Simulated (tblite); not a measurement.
Q: Write a Z-matrix for InChI=1S/C4H9OS/c1-3-4(6)5-2/h4H,3H2,1-2H3/t4-/m1/s1 as optimised with GFN2-xTB. (Doublet state.)

A: 
Z-matrix in Å and degrees, rows numbered from 1:
```
C 
C   1  1.5233
C   2  1.5273  1  111.17
S   3  1.8330  2  109.05  1   169.75
O   3  1.3834  2  109.49  1   -67.13
C   5  1.4077  3  114.63  2   169.93
H   1  1.0881  2  110.70  3   -62.01
H   1  1.0870  2  109.92  3   178.05
H   1  1.0866  2  109.99  3    58.23
H   2  1.0909  1  109.97  3  -119.33
H   2  1.0912  1  110.38  3   120.71
H   3  1.1032  2  110.55  1    55.64
H   6  1.0873  5  106.48  3  -179.31
H   6  1.0967  5  111.03  3   -59.88
H   6  1.0956  5  110.93  3    61.40
```

Of the pairs four or more bonds apart, S4···H15 is among the closest relative to their van der Waals radii: 2.76 Å, 92 % of the sum of Bondi's values. The C–O distances run from 1.383 Å (C3–O5, drawn single) to 1.408 Å (O5–C6, drawn single), a spread of 0.025 Å.

Computed geometry: GFN2-xTB, gas phase. This method treats the open shell by occupation alone, without spin polarisation.

Point group: C1 (no symmetry element, even within 0.4 Å). Its GFN2-xTB frequencies are all real (lowest 86 cm⁻¹). Torsions: C1–C2–C3–S4 170°, C2–C3–O5–C6 170°.

Hardware: one thread, AMD EPYC 7R43 (x86_64), no GPU, shared host. Cost: 0.34 s. These figures are those of the optimisation.

One conformer stands for the species.
